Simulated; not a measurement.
Volume per atom (Å³) in related cells

A. Y (hcp, P6₃/mmc)
B. La (P6₃/mmc)
C. Lu (hcp, P6₃/mmc)

Computed with an electronic-structure code (plane waves, PAW), its PAW set soft_1. Each column's cells are at rest at that level. The structures are the rest points that the relaxations reached, not proven lowest.

```
cell    PBE  r2SCAN (own geometry)
----  -----  ---------------------
A     32.93                  33.57
B     37.26                  37.37
C     29.19                  29.09
```

With PBE the value is lowest for C and highest for B. With r2SCAN (own geometry) the value is lowest for C and highest for B.

The program is a first-principles code.
